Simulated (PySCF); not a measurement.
# Level of theory and gas-phase deprotonation enthalpies: isobutane

Structure: `CC(C)C` (C4H10). Numbering: `[CH3:1][CH:2]([CH3:3])[CH3:4]`

All levels share the PBE0-D3(BJ)/ma-def2-SVP structures and the PBE0-D3(BJ)/ma-def2-SVP thermal terms; only the single-point energies (PySCF) change. Values are gas-phase deprotonation enthalpies (298 K, kJ/mol).

```tsv
level	C2	C1	time
PBE-D3(BJ)/ma-def2-TZVP	1684	1707	45 s
BLYP-D3(BJ)/ma-def2-TZVP	1685	1707	45 s
OPBE/ma-def2-TZVP	1714	1738	46 s
HSE06/ma-def2-TZVP	1714	1733	54 s
M06-2X/ma-def2-TZVP (grid 3)	1715	1729	68 s
PBE0-D3(BJ)/ma-def2-TZVP	1717	1736	–
CAM-B3LYP-D3(BJ)/ma-def2-TZVP	1720	1734	28 s
PBE0-D3(BJ)/ma-def2-SVP	1723	1739	10 s
PBE0-D3(BJ)/def2-SVPD	1735	1749	15 s
PBE0-D3(BJ)/def2-TZVP	1741	1758	19 s
ωB97X-D3(BJ)/ma-def2-TZVP	1742	1752	26 s
```

Times are wall times for all single points of a level on 1 thread of Arm Neoverse V2, a shared host; the dash marks the run that also made the structures. BLYP, HSE06, OPBE, PBE ran on a slower path of this set-up, which computes the density-fitting integrals anew in every SCF cycle while the other levels store them. So the times needn't show the usual order of cost, and those levels read slower than they are.

The widest spread is that of C2: 58 kJ/mol, from 1684 to 1742.

Caveats: `C[C-](C)C` holds its electron weakly or not at all, so its value hangs on the basis; `[CH2-]C(C)C` holds its electron weakly or not at all, so its value hangs on the basis.

Bases without diffuse functions serve anions poorly.
